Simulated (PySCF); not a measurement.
Molecule: `O1[C@@H](CCl)CC1`, C$_{4}$H$_{7}$ClO.

Geometry:
```csv
atom,x (Å),y (Å),z (Å)
Cl1,2.423,0.917,-1.314
C2,1.507,-0.432,-0.590
C3,0.555,0.094,0.461
C4,-0.657,0.885,-0.046
C5,-1.457,-0.315,0.473
O6,-0.275,-0.955,0.959
H7,0.957,-0.943,-1.392
H8,2.226,-1.136,-0.149
H9,1.134,0.584,1.265
H10,-0.677,1.063,-1.130
H11,-0.840,1.832,0.476
H12,-1.970,-0.918,-0.297
H13,-2.174,-0.101,1.284
```

Spin–spin couplings on one PBE0-D3(BJ)/def2-SVP geometry, PySCF 2.14.0 with density-fitted response routines, gas phase, non-relativistic, equivalent pairs averaged (without the spin–dipole term); isotopes 13C, 1H; basis pcJ-1.

How do the couplings (Hz) change with the functional? Times are CPU seconds on shared hosts with different chips, so compare them loosely.

Answers


| functional | functions | 1J(C2,H8) | 1J(C3,H9) | 1J(C2,H7) | 1J(C5,H13) | 1J(C5,H12) | 1J(C4,H11) | 1J(C4,H10) | core-s |
| --- | --- | --- | --- | --- | --- | --- | --- | --- | --- |
| HF | 236 | 193.2 | 193.0 | 191.6 | 188.8 | 187.1 | 174.8 | 172.9 | 20 |
| LDA | 236 | 121.4 | 122.7 | 120.8 | 119.1 | 117.5 | 112.1 | 110.2 | 17 |
| PBE | 236 | 144.0 | 145.8 | 143.6 | 142.0 | 140.3 | 133.4 | 131.6 | 23 |
| KT2 | 236 | 153.1 | 154.7 | 152.5 | 150.6 | 148.4 | 140.5 | 137.9 | 24 |
| PBE0 | 236 | 149.6 | 151.3 | 148.8 | 147.3 | 145.7 | 137.9 | 136.0 | 24 |
| B97-2 | 236 | 142.5 | 144.2 | 142.0 | 141.1 | 139.7 | 131.5 | 129.8 | 24 |
| BHandHLYP | 236 | 170.5 | 171.1 | 169.5 | 167.1 | 165.5 | 156.2 | 154.3 | 60 |
| CAM-B3LYP | 236 | 155.9 | 156.8 | 155.0 | 152.8 | 151.2 | 143.1 | 141.3 | 77 |
